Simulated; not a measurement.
Input file:

```yaml
crystal:
  periodic: [false, false, false]
  atoms:
    - {symbol: Cl, position_ang: [0.000000, 0.000000, 0.000000]}
    - {symbol: H, position_ang: [0.000000, 0.000000, 3.603000]}
basis:
  gaussian: {orbitals: "6-31G*"}
total_charge: 1
magnetization: {spin_polarized: true, initial_magnetization: 1}
correlation: {method: ccsdt_q_b, electrons: valence}
charge: 1
output: {forces: true}
```

```sh
$ dft run in.yaml --threads 1 --pin off --events-out ev --progress --plain --max-ram 2393MiB
```

What does the program do with this input?

Refused. The input was made wrong on purpose (unknown input key), so the run isn't a sound calculation of what was asked.
```
Error: YAML parse error: error: line 11 column 1: unknown field `charge`, expected one of crystal, accuracy, basis, kpoints, hamiltonian, magnetization, projection, total_charge, correlation, batch, efield, external_charges, scf, relax, neb, saddle, md, ramp, phonons, dielectric, real_time, elastic, magnetic_configurations, gw, evaluate, workflow, output, checkpoint, execution
  --> <input>:11:1
   |
 9 | magnetization: {spin_polarized: true, initial_magnetization: 1}
10 | correlation: {method: ccsdt_q_b, electrons: valence}
11 | charge: 1
   | ^ unknown field `charge`, expected one of crystal, accuracy, basis, kpoints, hamiltonian, magnetization, projection, total_charge, correlation, batch, efield, external_charges, scf, relax, neb, saddle, md, ramp, phonons, dielectric, real_time, elastic, magnetic_configurations, gw, evaluate, workflow, output, checkpoint, execution
12 | output: {forces: true}
   |
```

Cost: the run behind this (2 atoms in its input) lasted 0.03 s of wall time on one thread of Arm Neoverse V1. The host was shared, so the time is rough. The program was a development build.
